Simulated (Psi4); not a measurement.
**B3LYP/d-aug-cc-pVDZ (sweep point 5) run of HF (hydrogen fluoride)**

Aim: the vertical ionisation energy of HF (hydrogen fluoride) at B3LYP/d-aug-cc-pVDZ (sweep point 5), from 2 runs. 

Program for the calculation: Psi4 1.11.

## 1. The molecule

The species is HF (2 atoms), meant as a singlet with charge 0. As SMILES, `F`. Geometry: relaxed at PBE0-D4/def2-TZVP.

Bond lengths: F1–H2 0.920 Å.

## 2. The energy at B3LYP/d-aug-cc-pVDZ (sweep point 5)

calc.py reads:

```python
import psi4

psi4.set_memory(1600000000)
psi4.set_num_threads(1)
psi4.set_output_file('output.dat', False)

molecule = psi4.geometry("""
0 1
F     -0.390000     0.144600    -0.196400
H      0.390000    -0.144600     0.196400
symmetry c1
""")

psi4.set_options({
    'basis': 'd-aug-cc-pVDZ',
    'reference': 'rks',
    'puream': True,
    'scf_type': 'pk',
    'dft_radial_points': 99,
    'dft_spherical_points': 590,
})

e, wfn = psi4.energy('B3LYP', return_wfn=True)
print(f'total energy {e:.8f} hartree = {e * 27.211386:.5f} eV')
```

On the command line:

```sh
$ python calc.py
```

output.dat:

```text
[...]
  Running in c1 symmetry.
[...]
  Nuclear repulsion =    5.176952311050555
[...]
  Multiplicity = 1
[...]
  Nalpha       = 5
  Nbeta        = 5
[...]
    Number of basis functions: 45
[...]
   @RKS iter   1:  -100.40097821534248   -2.02102e-01   9.40720e-03 ADIIS/DIIS
[...]
   @RKS iter   6:  -100.46087183576333   -1.58095e-08   3.49833e-07 DIIS
[...]
    Orbital Energies [Eh]
    ---------------------
    Doubly Occupied:
       1A    -24.712952     2A     -1.214558     3A     -0.561208
       4A     -0.423921     5A     -0.423921
[...]
  @RKS Final Energy:  -100.46087183576333
   => Energetics <=
    Nuclear Repulsion Energy =              5.1769523110505551
    One-Electron Energy =                -150.3366263279476414
    Two-Electron Energy =                  53.4366402826928137
    DFT Exchange-Correlation Energy =      -8.7378381015590456
    Empirical Dispersion Energy =           0.0000000000000000
    VV10 Nonlocal Energy =                  0.0000000000000000
    Total Energy =                       -100.4608718357633279
[...]
 Multipole Moments:
 ------------------------------------------------------------------------------------
     Multipole            Electronic (a.u.)      Nuclear  (a.u.)        Total (a.u.)
 ------------------------------------------------------------------------------------
 L = 1.  Multiply by 2.5417464519 to convert [e a0] to [Debye]
 Dipole X            :          0.0000000           -0.0000000            0.0000000
 Dipole Y            :         -0.0000000            0.0000000           -0.0000000
 Dipole Z            :         -0.1555788            0.8627082            0.7071294
 Magnitude           :                                                    0.7071294
[...]
```

Standard output:

```text
total energy -100.46087184 hartree = -2733.67956 eV
```

Run time: 2 s. Hardware: 1 thread of INTEL XEON PLATINUM 8581C at 2.30GHz (Emerald Rapids), shared host; peak memory 0.38 GiB.

## 3. The doublet cation, same level

fh.py reads:

```python
import psi4

psi4.set_memory('1600 MB')
psi4.set_num_threads(1)
psi4.core.set_output_file('fh.out', False)

mol = psi4.geometry("""
1 2
F     -0.390000     0.144600    -0.196400
H      0.390000    -0.144600     0.196400
symmetry c1
""")

psi4.set_options({
    'basis': 'd-aug-cc-pVDZ',
    'reference': 'uks',
    'puream': True,
    'scf_type': 'pk',
    'dft_radial_points': 99,
    'dft_spherical_points': 590,
    'maxiter': 150,
})

e_tot, wfn = psi4.energy("B3LYP", molecule=mol, return_wfn=True)
print(f'B3LYP energy: {e_tot:.10f} Eh')
```

On the command line:

```sh
$ python fh.py
```

fh.out:

```text
[...]
  Running in c1 symmetry.
[...]
  Nuclear repulsion =    5.176952311050555
[...]
  Multiplicity = 2
[...]
  Nalpha       = 5
  Nbeta        = 4
[...]
    Number of basis functions: 45
[...]
   @UKS iter   1:   -99.83922929274735    3.59647e-01   4.94543e-03 ADIIS/DIIS
[...]
   @UKS iter   7:   -99.85988138968965   -1.14121e-08   3.08729e-07 DIIS
[...]
   @S^2 Observed:                7.515961418E-01
[...]
    Orbital Energies [Eh]
    ---------------------
    Alpha Occupied:
       1A    -25.381909     2A     -1.831012     3A     -1.123569
       4A     -1.092708     5A     -0.999509
    Alpha Virtual:
       6A     -0.335331     7A     -0.163359     8A     -0.151920
       9A     -0.146819    10A     -0.106854    11A     -0.075503
      12A     -0.067848    13A     -0.066856    14A     -0.048335
      15A     -0.018558    16A     -0.014455    17A     -0.012451
      18A      0.005745    19A      0.052880    20A      0.053211
      21A      0.053959    22A      0.058060    23A      0.091172
      24A      0.247482    25A      0.248244    26A      0.251369
[...]
  @UKS Final Energy:   -99.85988138968965
   => Energetics <=
    Nuclear Repulsion Energy =              5.1769523110505551
    One-Electron Energy =                -144.4711386353865805
    Two-Electron Energy =                  47.8330611124841383
    DFT Exchange-Correlation Energy =      -8.3987561778377362
    Empirical Dispersion Energy =           0.0000000000000000
    VV10 Nonlocal Energy =                  0.0000000000000000
    Total Energy =                        -99.8598813896896473
[...]
 Multipole Moments:
 ------------------------------------------------------------------------------------
     Multipole            Electronic (a.u.)      Nuclear  (a.u.)        Total (a.u.)
 ------------------------------------------------------------------------------------
 L = 1.  Multiply by 2.5417464519 to convert [e a0] to [Debye]
 Dipole X            :         -0.0000000           -0.0000000           -0.0000000
 Dipole Y            :         -0.0000000            0.0000000           -0.0000000
 Dipole Z            :          0.0333900            0.8627082            0.8960982
 Magnitude           :                                                    0.8960982
[...]
```

The script printed:

```text
B3LYP energy: -99.8598813897 Eh
```

Run time: 2.7 s. Hardware: 1 thread of INTEL XEON PLATINUM 8581C at 2.30GHz (Emerald Rapids), shared host; peak memory 0.38 GiB.

## 4. Summary of results

At B3LYP/d-aug-cc-pVDZ (sweep point 5):

| quantity | value |
| --- | --- |
| singlet HF: total energy | -100.46087 Eh |
| singlet HF: dipole moment | 1.80 D |
| singlet HF: HOMO energy | -11.54 eV |
| singlet HF: LUMO energy | -0.75 eV |
| singlet HF: HOMO–LUMO gap | 10.79 eV |
| doublet cation: total energy | -99.85988 Eh |
| doublet cation: HOMO energy (highest over α and β) | -26.27 eV |
| doublet cation: LUMO energy (lowest over α and β) | -21.30 eV |
| doublet cation: ⟨S²⟩ | 0.752 |
| vertical ionisation energy (to the doublet cation) | 16.354 eV |

What this shows: The vertical ionisation energy comes to 16.35 eV (1578 kJ/mol). The negative HOMO energy of the first species, 11.54 eV, lies 4.82 eV below that difference.
